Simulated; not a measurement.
Program: an electronic-structure code.

Input file:

```yaml
crystal:
  periodic: [false, false, false]
  atoms:
    - { symbol: Al, position_ang: [-0.829431, -0.708096, 0.272021] }
    - { symbol: F, position_ang: [-1.711262, 0.655868, -0.183353] }
    - { symbol: H, position_ang: [-0.734009, -1.863152, -0.808712] }
    - { symbol: H, position_ang: [-0.648704, -0.927436, 1.831315] }
    - { symbol: H, position_ang: [1.167685, 0.914503, -1.38987] }
    - { symbol: S, position_ang: [1.512118, 0.387929, -0.190357] }
    - { symbol: H, position_ang: [1.243403, 1.540383, 0.468955] }
magnetization:
  spin_polarized: true
basis:
  gaussian: { orbitals: def2-SVP }
hamiltonian:
  xc: b3lyp
neb:
  order_check: false
  images: 7
  f_tol: 0.03
  max_iterations: 8
  initial_path: linear
  final_atoms:
    - { symbol: Al, position: [-0.39387674, -0.75577307, 0.21701046] }
    - { symbol: F, position: [-1.15672366, 0.77015191, -0.76163342] }
    - { symbol: H, position: [-0.64192127, -2.0239736, -0.6847718] }
    - { symbol: H, position: [-0.80235665, -0.56902752, 1.72894785] }
    - { symbol: H, position: [-0.16400587, 1.0515209, -0.87546646] }
    - { symbol: S, position: [1.54281998, 0.40051657, -0.38262989] }
    - { symbol: H, position: [1.6158642, 1.1265838, 0.75854226] }
```

Command:

```bash
$ dft run input.yaml --threads 2 --pin off --max-ram 3072MiB --backend cpu --events-out ev --progress --plain --runs-dir out
```

Q: What happens when this is run?

A: The input was rejected before any iteration.

```
Error: 7 input errors — fix all and re-run
  1. invalid value for `neb.final_atoms`: atom 0 takes position alone, and under basis.gaussian position_ang alone
  2. invalid value for `neb.final_atoms`: atom 1 takes position alone, and under basis.gaussian position_ang alone
  3. invalid value for `neb.final_atoms`: atom 2 takes position alone, and under basis.gaussian position_ang alone
  4. invalid value for `neb.final_atoms`: atom 3 takes position alone, and under basis.gaussian position_ang alone
  5. invalid value for `neb.final_atoms`: atom 4 takes position alone, and under basis.gaussian position_ang alone
  6. invalid value for `neb.final_atoms`: atom 5 takes position alone, and under basis.gaussian position_ang alone
  7. invalid value for `neb.final_atoms`: atom 6 takes position alone, and under basis.gaussian position_ang alone
```

The B3LYP/def2-SVP path search behind this (7 atoms in its input) lasted 0.03 s of wall time on 2 threads of Intel Xeon Platinum 8488C (Sapphire Rapids). The host was shared, so the time is rough. The program was a development build.
